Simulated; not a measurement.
# Nudged elastic band run: BFH₄

The input (input.yaml):

```yaml
crystal:
  periodic: [false, false, false]
  atoms:
    - { symbol: B, position_ang: [-0.065459, 0.504938, -0.821204] }
    - { symbol: F, position_ang: [1.256401, 0.616316, -0.769963] }
    - { symbol: H, position_ang: [-0.529517, -0.449974, -1.417989] }
    - { symbol: H, position_ang: [-0.727184, 1.374203, -0.282818] }
    - { symbol: H, position_ang: [0.412619, -0.966752, 1.627039] }
    - { symbol: H, position_ang: [-0.346861, -1.07863, 1.664936] }
basis:
  gaussian: { orbitals: def2-SVP }
hamiltonian:
  xc: pbe
neb:
  order_check: false
  images: 5
  f_tol: 0.05
  max_iterations: 60
  final_atoms:
    - { symbol: B, position_ang: [-0.50484846, 0.0939863, -0.23932566] }
    - { symbol: F, position_ang: [1.35035614, 0.09146875, 0.09030213] }
    - { symbol: H, position_ang: [-0.54619085, -0.49209453, -1.30251314] }
    - { symbol: H, position_ang: [-0.74057226, 1.28477856, -0.19499493] }
    - { symbol: H, position_ang: [1.1667792, -0.41386716, 0.86867102] }
    - { symbol: H, position_ang: [-0.72552476, -0.56417092, 0.77786159] }
  initial_path:
    images:
      - { positions_ang: [[-0.065459, 0.504938, -0.821204], [1.256401, 0.616316, -0.769963], [-0.529517, -0.449974, -1.417989], [-0.727184, 1.374203, -0.282818], [0.412619, -0.966752, 1.627039], [-0.346861, -1.07863, 1.664936]] }
      - { positions_ang: [[-0.14866965, 0.38246764, -0.63913514], [1.28768068, 0.47457129, -0.53729308], [-0.53328897, -0.47647407, -1.34572803], [-0.72884724, 1.32016363, -0.22700579], [0.45854186, -0.76100731, 1.30313132], [-0.33541768, -0.93962017, 1.44603172]] }
      - { positions_ang: [[-0.23188031, 0.25999727, -0.45706628], [1.31896037, 0.33282658, -0.30462317], [-0.53706093, -0.50297414, -1.27346707], [-0.73051049, 1.26612426, -0.17119358], [0.50446471, -0.55526263, 0.97922364], [-0.32397435, -0.80061034, 1.22712745]] }
      - { positions_ang: [[-0.31509096, 0.13752691, -0.27499741], [1.35024005, 0.19108187, -0.07195325], [-0.5408329, -0.52947422, -1.2012061], [-0.73217373, 1.21208489, -0.11538136], [0.55038757, -0.34951794, 0.65531596], [-0.31253103, -0.66160051, 1.00822317]] }
      - { positions_ang: [[-0.37834346, 0.12301337, -0.26310683], [1.35027874, 0.1578775, -0.01786813], [-0.54261888, -0.51701432, -1.23497512], [-0.73497324, 1.23631611, -0.14191922], [0.75585145, -0.37096768, 0.72643431], [-0.45019561, -0.62912398, 0.93143598]] }
      - { positions_ang: [[-0.44159596, 0.10849983, -0.25121625], [1.35031744, 0.12467313, 0.036217], [-0.54440487, -0.50455442, -1.26874413], [-0.73777275, 1.26054733, -0.16845707], [0.96131532, -0.39241742, 0.79755267], [-0.58786019, -0.59664745, 0.85464878]] }
      - { positions_ang: [[-0.50484846, 0.0939863, -0.23932566], [1.35035614, 0.09146875, 0.09030213], [-0.54619085, -0.49209453, -1.30251314], [-0.74057226, 1.28477856, -0.19499493], [1.1667792, -0.41386716, 0.86867102], [-0.72552476, -0.56417092, 0.77786159]] }
```

Run as:

```bash
$ dft run input.yaml --threads 1 --pin off --max-ram 2048MiB --backend cpu --events-out ev --progress --plain --runs-dir out
```

Output, in part (warnings, iteration lines, the closing report on the highest movable image, with atoms numbered from 0):

```
NEB end point (image 0): max|allowed force component| = 1.216e-2 eV/Å (the criterion of neb.relax_end_points is 1.000e-2)
NEB end point (image 6): max|allowed force component| = 7.598e-3 eV/Å (the criterion of neb.relax_end_points is 1.000e-2)
NEB iter   1: max|band force component| = 5.097e0 eV/Å  barrier→ = 1.6395 eV  barrier← = 0.4183 eV  Δτ_max = 0.2000 Å  (153 SCF iters)
NEB iter   2: max|band force component| = 3.456e0 eV/Å  barrier→ = 1.5532 eV  barrier← = 0.3320 eV  Δτ_max = 0.1986 Å  (136 SCF iters)
NEB iter   3: max|band force component| = 6.595e0 eV/Å  barrier→ = 1.5350 eV  barrier← = 0.3138 eV  Δτ_max = 0.1009 Å  (139 SCF iters)
NEB iter   4: max|band force component| = 1.254e0 eV/Å  barrier→ = 1.3317 eV  barrier← = 0.1105 eV  Δτ_max = 0.0906 Å  (128 SCF iters)
NEB iter   5: max|band force component| = 8.220e-1 eV/Å  barrier→ = 1.2969 eV  barrier← = 0.0757 eV  Δτ_max = 0.0768 Å  (128 SCF iters)
NEB iter   6: max|band force component| = 3.716e-1 eV/Å  barrier→ = 1.2933 eV  barrier← = 0.0720 eV  CI = image 5  Δτ_max = 0.1596 Å  (128 SCF iters)
NEB iter   7: max|band force component| = 5.394e-1 eV/Å  barrier→ = 1.3900 eV  barrier← = 0.1688 eV  CI = image 5  Δτ_max = 0.0778 Å  (129 SCF iters)
NEB iter   8: max|band force component| = 4.704e-1 eV/Å  barrier→ = 1.3770 eV  barrier← = 0.1558 eV  CI = image 5  Δτ_max = 0.0390 Å  (126 SCF iters)
NEB iter   9: max|band force component| = 3.066e-1 eV/Å  barrier→ = 1.3668 eV  barrier← = 0.1456 eV  CI = image 5  Δτ_max = 0.0160 Å  (126 SCF iters)
NEB iter  10: max|band force component| = 7.757e-2 eV/Å  barrier→ = 1.3661 eV  barrier← = 0.1448 eV  CI = image 5  Δτ_max = 0.0029 Å  (120 SCF iters)
NEB iter  11: max|band force component| = 2.667e-2 eV/Å  barrier→ = 1.3659 eV  barrier← = 0.1446 eV  CI = image 5  Δτ_max = 0.0000 Å  (210 SCF iters)
Total energy: -3450.13409186 eV, -126.7900892909 hartree
Atom 0 at    -0.292774     0.130107    -0.259851 Å, force     0.026789    -0.001502     0.005743 eV/Å
Atom 1 at     1.348649     0.139468     0.012659 Å, force    -0.011853    -0.006248     0.008223 eV/Å
Atom 2 at    -0.534168    -0.557646    -1.225759 Å, force    -0.008362     0.001258     0.000552 eV/Å
Atom 3 at    -0.731662     1.246548    -0.101161 Å, force    -0.007109    -0.002035    -0.001421 eV/Å
Atom 4 at     0.651224    -0.386217     0.733181 Å, force     0.006736     0.008707    -0.011306 eV/Å
Atom 5 at    -0.441269    -0.572159     0.840934 Å, force    -0.006201    -0.000181    -0.001791 eV/Å
Dipole moment:     0.009863    -0.144190     0.232982 e Å
```

The run converged. A vibrational analysis at the climbing image gives one clearly imaginary mode, 822i cm⁻¹: a first-order saddle point. The orbitals stay closed-shell, which can raise the energy where a bond breaks towards radicals; this wasn't checked here.

Final band (atoms are numbered from 1 in the order of the input):

| image | path coordinate (Å) | energy (kcal/mol) | H5–H6 (Å) | B1–H6 (Å) | F2–H5 (Å) |
| --- | --- | --- | --- | --- | --- |
| 0 | 0.00 | 0.0 | 0.77 | 2.96 | 2.99 |
| 1 | 0.43 | 0.1 | 0.77 | 2.55 | 2.83 |
| 2 | 0.86 | 1.1 | 0.77 | 2.19 | 2.45 |
| 3 | 1.29 | 4.9 | 0.78 | 1.83 | 2.02 |
| 4 | 1.71 | 17.9 | 0.84 | 1.51 | 1.56 |
| 5 | 2.14 | 31.5 | 1.11 | 1.31 | 1.13 |
| 6 | 2.81 | 28.2 | 1.90 | 1.23 | 0.95 |

The run took 42 s on 1 CPU thread of a shared host.
